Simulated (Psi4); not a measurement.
# CISD/cc-pVTZ run of HCN (hydrogen cyanide)

Aim: the energy difference between two shapes of HCN (hydrogen cyanide) at CISD/cc-pVTZ, from 2 runs. 

The calculation is run with Psi4 1.11.

1 further run of the same task is left out (it didn't finish).

## Step 1: Starting point

HCN has 3 atoms, charge 0, and is taken as a singlet. SMILES: `C#N`. The shape is that of a PBE0-D4/def2-TZVP optimisation.

Bond lengths: C1–N2 1.146 Å, C1–H3 1.069 Å. Angles: N2–C1–H3 180.0°.

## Step 2: The energy at CISD/cc-pVTZ

input.json reads:

```json
{
 "schema_name": "qcschema_input",
 "schema_version": 1,
 "molecule": {
  "schema_name": "qcschema_molecule",
  "schema_version": 2,
  "symbols": ["C", "N", "H"],
  "geometry": [-0.01058247, -0.04610932, -0.01058247, 0.47621098, 2.00499942, 0.48225811, -0.46562852, -1.9588901, -0.47148667],
  "molecular_charge": 0,
  "molecular_multiplicity": 1
 },
 "driver": "energy",
 "model": {
  "method": "cisd",
  "basis": "cc-pVTZ"
 },
 "keywords": {
  "scf_type": "pk"
 }
}
```

Launch:

```console
$ psi4 --qcschema input.json -n 1 --memory 1600MB
```

stdout:

```text
[...]
  Running in cs symmetry.
[...]
  Nuclear repulsion =   24.044168538358168
[...]
  Multiplicity = 1
[...]
  Nalpha       = 7
  Nbeta        = 7
[...]
    Number of basis functions: 74
[...]
   @RHF iter   1:   -92.85513144179302   -8.87752e-01   6.13254e-03 DIIS/ADIIS
[...]
   @RHF iter  10:   -92.90896438860672   -8.38440e-13   2.04706e-09 DIIS
[...]
    Orbital Energies [Eh]
    ---------------------
    Doubly Occupied:
       1Ap   -15.595243     2Ap   -11.288030     3Ap    -1.238950
       4Ap    -0.809514     5Ap    -0.580495     1App   -0.497833
       6Ap    -0.497833
[...]
  @RHF Final Energy:   -92.90896438860672
   => Energetics <=
    Nuclear Repulsion Energy =             24.0441685383581678
    One-Electron Energy =                -172.8904715674835586
    Two-Electron Energy =                  55.9373386405186537
    Total Energy =                        -92.9089643886067336
[...]
 Multipole Moments:
 ------------------------------------------------------------------------------------
     Multipole            Electronic (a.u.)      Nuclear  (a.u.)        Total (a.u.)
 ------------------------------------------------------------------------------------
 L = 1.  Multiply by 2.5417464519 to convert [e a0] to [Debye]
 Dipole X            :         -0.0775541            0.4862544            0.4087003
 Dipole Y            :          0.2295145           -1.4432382           -1.2137237
 Dipole Z            :          0.0000000            0.0000000            0.0000000
 Magnitude           :                                                    1.2806878
[...]
      * SCS-MP2 total energy:                  -93.277551476198
[...]
      * MP2 total energy:                      -93.280444101385
[...]
      * CISD total energy:                     -93.257400851372
[...]
```

The result, in JSON:

```text
{
 "driver": "energy",
 "model": {
  "method": "cisd",
  "basis": "cc-pVTZ"
 },
 "success": true,
 "return_result": -93.25740085137177,
 "properties": {
  "calcinfo_nbasis": 74,
  "calcinfo_nmo": 74,
  "calcinfo_nalpha": 7,
  "calcinfo_nbeta": 7,
  "calcinfo_natom": 3,
  "nuclear_repulsion_energy": 24.044168538358168,
  "return_energy": -93.25740085137177,
  "scf_one_electron_energy": -172.89047156748356,
  "scf_two_electron_energy": 55.937338640518654,
  "scf_dipole_moment": [0.40870027168937945, -1.213723702551759, 0.0],
  "scf_total_energy": -92.90896438860672,
  "scf_iterations": 10,
  "mp2_same_spin_correlation_energy": -0.08906373201100871,
  "mp2_opposite_spin_correlation_energy": -0.2824159807673681,
  "mp2_singles_energy": 0.0,
  "mp2_doubles_energy": -0.3714797127783768,
  "mp2_correlation_energy": -0.3714797127783768,
  "mp2_total_energy": -93.2804441013851
 }
}
```

Wall time 11 s (1 thread of Intel Xeon Platinum 8259CL at 2.50GHz (Skylake/Cascade Lake), shared host); peak memory 0.33 GiB.

## Step 3: The distorted shape

run.py reads:

```python
import psi4

psi4.set_memory(1600000000)
psi4.set_num_threads(1)
psi4.core.set_output_file('run.log', False)

mol = psi4.geometry("""
0 1
C     -0.033092    -0.004258     0.029252
N      0.263814     1.049189     0.247707
H     -0.236202    -1.031977    -0.259367
units angstrom
""")

psi4.set_options({
    'basis': 'cc-pVTZ',
    'reference': 'rhf',
    'scf_type': 'pk',
})

e_tot = psi4.energy("cisd")
print('E =', round(e_tot, 9))
for k, v in sorted(psi4.core.scalar_variables().items()):
    print(f'{k:45s} {v:18.10f}')
```

Launch:

```console
$ python run.py
```

run.log:

```text
[...]
  Running in cs symmetry.
[...]
  Nuclear repulsion =   24.519875713688400
[...]
  Multiplicity = 1
[...]
  Nalpha       = 7
  Nbeta        = 7
[...]
    Number of basis functions: 74
[...]
   @RHF iter   1:   -92.85224956621994   -8.38038e-01   6.38154e-03 ADIIS/DIIS
[...]
   @RHF iter  11:   -92.90886490713363   -8.95284e-12   4.44013e-09 DIIS
[...]
    Orbital Energies [Eh]
    ---------------------
    Doubly Occupied:
       1Ap   -15.584268     2Ap   -11.278485     3Ap    -1.252867
       4Ap    -0.797734     5Ap    -0.578333     1App   -0.507028
       6Ap    -0.506880
[...]
  @RHF Final Energy:   -92.90886490713363
   => Energetics <=
    Nuclear Repulsion Energy =             24.5198757136883998
    One-Electron Energy =                -173.8462936886215573
    Two-Electron Energy =                  56.4175530677995170
    Total Energy =                        -92.9088649071336334
[...]
 Multipole Moments:
 ------------------------------------------------------------------------------------
     Multipole            Electronic (a.u.)      Nuclear  (a.u.)        Total (a.u.)
 ------------------------------------------------------------------------------------
 L = 1.  Multiply by 2.5417464519 to convert [e a0] to [Debye]
 Dipole X            :         -0.0289865           -0.0059487           -0.0349353
 Dipole Y            :          0.2435618           -1.5228079           -1.2792461
 Dipole Z            :          0.0000000            0.0000000            0.0000000
 Magnitude           :                                                    1.2797230
[...]
      * SCS-MP2 total energy:                  -93.272663436101
[...]
      * MP2 total energy:                      -93.275277683625
[...]
      * CISD total energy:                     -93.254762491797
[...]
```

On the terminal:

```text
E = -93.254762492
CISD CORRELATION ENERGY                            -0.3458975847
CISD OPPOSITE-SPIN CORRELATION ENERGY              -0.2750767111
CISD SAME-SPIN CORRELATION ENERGY                  -0.0708208729
CISD TOTAL ENERGY                                 -93.2547624918
CURRENT CORRELATION ENERGY                         -0.3458975847
CURRENT ENERGY                                    -93.2547624918
CURRENT REFERENCE ENERGY                          -92.9088649071
DD SOLVATION ENERGY                                 0.0000000000
HF KINETIC ENERGY                                  92.8953769143
HF POTENTIAL ENERGY                              -185.8042418214
HF TOTAL ENERGY                                   -92.9088649071
HF VIRIAL RATIO                                     2.0001451955
MP2 CORRELATION ENERGY                             -0.3664127765
MP2 DOUBLES ENERGY                                 -0.3664127765
MP2 OPPOSITE-SPIN CORRELATION ENERGY               -0.2788395425
MP2 SAME-SPIN CORRELATION ENERGY                   -0.0875732340
MP2 SINGLES ENERGY                                  0.0000000000
MP2 TOTAL ENERGY                                  -93.2752776836
NUCLEAR REPULSION ENERGY                           24.5198757137
ONE-ELECTRON ENERGY                              -173.8462936886
PCM POLARIZATION ENERGY                             0.0000000000
PE ENERGY                                           0.0000000000
SCF ITERATION ENERGY                              -92.9088649071
SCF ITERATIONS                                     11.0000000000
SCF TOTAL ENERGY                                  -92.9088649071
TWO-ELECTRON ENERGY                                56.4175530678
```

Run time: 8.1 s. Hardware: 1 thread of Intel Xeon Platinum 8259CL at 2.50GHz (Skylake/Cascade Lake), shared host; peak memory 0.32 GiB.

## Step 4: Results

At CISD/cc-pVTZ:

```
                                              quantity         value
                             first shape: total energy  -93.25740 Eh
      first shape: HOMO energy (Hartree–Fock orbitals)     -13.55 eV
      first shape: LUMO energy (Hartree–Fock orbitals)       3.86 eV
    first shape: HOMO–LUMO gap (Hartree–Fock orbitals)      17.41 eV
                       first shape: correlation energy    -348.4 mEh
                         distorted shape: total energy  -93.25476 Eh
  distorted shape: HOMO energy (Hartree–Fock orbitals)     -13.79 eV
  distorted shape: LUMO energy (Hartree–Fock orbitals)       3.82 eV
distorted shape: HOMO–LUMO gap (Hartree–Fock orbitals)      17.62 eV
                   distorted shape: correlation energy    -345.9 mEh
                energy change with the atoms displaced      0.072 eV
```

In words: With the atoms displaced the energy rises by 0.07 eV (6.9 kJ/mol). The first shape isn't relaxed at this level, so the change isn't measured from a minimum.
